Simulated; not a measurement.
Input (wB97M-V/def2-TZVPD):

Input:
```yaml
crystal:
  periodic: [false, false, false]
  atoms:
    - {symbol: F, position_ang: [-0.00000000, -0.00000000, -0.64654644]}
    - {symbol: F, position_ang: [0.00000000, 0.00000000, 0.64654644]}
basis:
  gaussian:
    orbitals: def2-TZVPD
hamiltonian:
  xc: {name: wB97M-V}
total_charge: 1
magnetization: {spin_polarized: true, initial_magnetization: 1}
output: {forces: true}
```

Output:

```
Functional definition: wB97M-V
integrals: 0.02 GiB planned
394 factors; their error is unknown
integrals: 0.05 GiB planned
104 factors; integrals over basis functions are off by at most 3.7e-5 eV
mean field: 0.26 GiB planned
mean field evaluation 1: about -5413.8330 eV, gradient 1.9e1 eV
mean field evaluation 2: about -5414.4327 eV, gradient 8.3e0 eV
mean field evaluation 4: about -5414.5664 eV, gradient 2.1e-1 eV
mean field evaluation 8: about -5414.5726 eV, gradient 2.1e-2 eV
mean field evaluation 16: about -5414.5726 eV, gradient 4.1e-5 eV
mean field -5414.57262400 eV, -198.9818738030 hartree, gradient 4.1e-5 eV, S^2 0.752827; 0 other end points of the search recorded, 0 dependent functions left out
the calculation of the forces begins
reference -5414.57263716 eV, -198.9818742865 hartree; 9, 8 occupied and 71, 72 virtual orbitals, 394 factors
Total energy: -5414.57263716 eV, -198.9818742865 hartree
Atom 0 at    -0.000000    -0.000000    -0.646546 Å, force    -0.000000    -0.000000     0.849528 eV/Å
Atom 1 at     0.000000     0.000000     0.646546 Å, force     0.000000    -0.000000    -0.849528 eV/Å
Dipole moment:    -0.000000    -0.000000     0.000000 e Å
```
